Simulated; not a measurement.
System: Cs₂SnI₆ (Fm-3m, No. 225). Method: r²SCAN (PAW).

Settings: plane-wave cutoff 560 eV, 6×6×6 k mesh, Fermi–Dirac smearing 0.01 eV, scalar-relativistic PAW data made under PBE.

Cell (measured lattice):

Cs₂SnI₆ is taken in the cubic space group Fm-3m (No. 225), Pearson symbol cF36. Lattice parameters: a = b = c = 11.628 Å, α = β = γ = 90.00°. I on 24e is surrounded by 1 Sn at 2.853 Å and 4 Cs at 4.111 Å (square pyramidal). Cs on 8c has 12 I at 4.111 Å (cuboctahedral). Sn on 4a is coordinated by 6 I at 2.853 Å (octahedral). (Neighbours: up to the widest gap in distance over summed covalent radii, below 1.35, at either atom; cation-cation and far metal-metal contacts left out.)
(The calculation used a cell of 9 atoms; values per cell refer to that cell.)

### Question
Give the computed band gap.

### Answer

- band gap: 0.43 eV

Note: cell and atoms aren't relaxed at this level (largest force component 0.16 eV/Å, pressure 0.9 GPa).

Spin–orbit coupling is not included; with these elements it can move the gap by several tenths of an eV or more.

Computed values are for the static lattice.
